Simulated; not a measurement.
C₃H₁₀Si (`CC(C)[SiH3]`). The species carries charge 0 and has multiplicity 1.

Cartesian coordinates in Å:
```
C 0.755 -1.132 -0.677
C -0.317 -0.111 -0.307
C 0.041 1.283 -0.814
Si -0.629 -0.098 1.550
H 0.490 -2.142 -0.354
H 0.912 -1.160 -1.760
H 1.715 -0.878 -0.216
H -1.264 -0.418 -0.772
H 0.970 1.641 -0.359
H -0.740 2.014 -0.591
H 0.192 1.277 -1.899
H -1.709 0.867 1.899
H 0.612 0.307 2.269
H -1.029 -1.450 2.030
```

What are the harmonic wavenumbers in cm⁻¹ at PBE0-D4/def2-TZVP (finite differences of forces, unscaled)? (Best estimate.)

Computed: 139, 215, 223, 226, 283, 355, 584, 637, 683, 909, 924, 925, 945, 946, 986, 1029, 1117, 1188, 1264, 1322, 1393, 1413, 1478, 1487, 1497, 1499, 2206, 2212, 2214, 3027, 3030, 3032, 3096, 3097, 3113, 3115.

Is this a minimum?

Yes, all 36 modes are real.

Give the ideal-gas thermochemistry at 298.15 K and 1 bar (rigid rotor, harmonic oscillator; point group Cs, symmetry number 1).

Zero-point energy 309.9 kJ/mol; H(298) − E = 330.0 kJ/mol; entropy 326.7 J/(mol·K), of which translation 162.6, rotation 107.3, vibration 56.8; G(298) − E = 232.6 kJ/mol.

And at 400, 500, 600, 800 and 1000 K?


```tsv
T (K)	H − E (kJ/mol)	S (J/mol/K)	G − E (kJ/mol)
400	342.5	362.4	197.5
500	357.4	395.6	159.6
600	374.6	427.0	118.4
800	414.8	484.5	27.2
1000	460.8	535.7	-74.9
```

Wall-clock times of runs on this molecule (14 atoms): PBE0-D4/def2-TZVP relaxation, 16 s; PBE0-D4/def2-TZVP vibrational analysis, 2.5 min. They ran on 4 threads of AMD EPYC 7B13. The hosts were shared with other jobs. The program was a development build.
